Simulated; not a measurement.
System: anti-La2O3-type Mg₃Sb₂. Method: PBEsol (plane waves, PAW).

Numerical settings: plane-wave cutoff 520 eV, 12×12×6 k mesh (along the axes of the cell as run), Fermi–Dirac smearing 0.01 eV, scalar-relativistic PAW data made under PBE.

Cell (relaxed at this level):

```
Mg3Sb2
1.0
    2.27511    -3.94061     0.00000
    2.27511     3.94061     0.00000
    0.00000     0.00000     7.18295
Mg Sb
3 2
Direct
  0.00000   0.00000   0.00000
  0.33333   0.66667   0.63259
  0.66667   0.33333   0.36741
  0.33333   0.66667   0.22419
  0.66667   0.33333   0.77581
```

Q: What does this level give for the bulk modulus, band gap, smallest direct gap on the k points sampled and pressure derivative B′ of the bulk modulus?

A: 
- bulk modulus: 44.9 GPa
- band gap: 0.11 eV
- smallest direct gap on the k points sampled: 1.10 eV
- pressure derivative B′ of the bulk modulus: 4.3

Note: the bulk modulus comes from volumes at which shape and atoms were relaxed.

Spin–orbit coupling is not included; it can close the smallest gap of 0.11 eV.

Static lattice: no zero-point or thermal effects.

Cost on a shared machine: about 7 core-minutes (a rough figure).

The program is an electronic-structure code.
